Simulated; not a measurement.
`C1CCSC1`, one more setting.

```yaml
crystal:
  periodic: [false, false, false]
  atoms:
    - {symbol: C, position_ang: [-0.382764, 0.819193, 0.512448]}
    - {symbol: C, position_ang: [0.118222, -0.573967, 0.858324]}
    - {symbol: C, position_ang: [1.070278, -0.975042, -0.256962]}
    - {symbol: S, position_ang: [0.346881, -0.321178, -1.796635]}
    - {symbol: C, position_ang: [-0.840010, 0.761596, -0.936243]}
    - {symbol: H, position_ang: [-1.193087, 1.143706, 1.170816]}
    - {symbol: H, position_ang: [0.435491, 1.539165, 0.611939]}
    - {symbol: H, position_ang: [-0.725438, -1.270387, 0.890477]}
    - {symbol: H, position_ang: [0.613498, -0.606467, 1.832504]}
    - {symbol: H, position_ang: [2.059822, -0.537120, -0.108671]}
    - {symbol: H, position_ang: [1.181049, -2.056169, -0.345314]}
    - {symbol: H, position_ang: [-0.841633, 1.741318, -1.414840]}
    - {symbol: H, position_ang: [-1.842310, 0.335329, -1.017842]}
basis:
  gaussian: {orbitals: def2-SVPD}
hamiltonian: {xc: {name: B3LYP}, dispersion: d4}
```

```sh
$ dft run in.yaml --threads 4 --pin off --events-out ev --progress --plain --max-ram 10444MiB
```

It prints (some lines left out):

```
Functional definition: B3LYP
1463 factors; their error is unknown
mean field evaluation 1: about -15100.0303 eV, gradient 5.8e1 eV
mean field evaluation 2: about -15090.3907 eV, gradient 8.4e1 eV
mean field evaluation 4: about -15108.5051 eV, gradient 1.5e0 eV
mean field evaluation 8: about -15108.5297 eV, gradient 4.4e-2 eV
mean field -15108.52966355 eV, -555.2282242063 hartree, gradient 5.3e-5 eV, S^2 0.000000; 0 other end points of the search recorded, 0 dependent functions left out
reference -15108.52995987 eV, -555.2282350958 hartree; 24, 24 occupied and 147, 147 virtual orbitals, 1463 factors
Total energy: -15109.01631425 eV, -555.2461082894 hartree
```

It took 2 s on 4 threads of an Arm Neoverse V2 on a shared host, with 0.51 GiB of host memory at the peak.
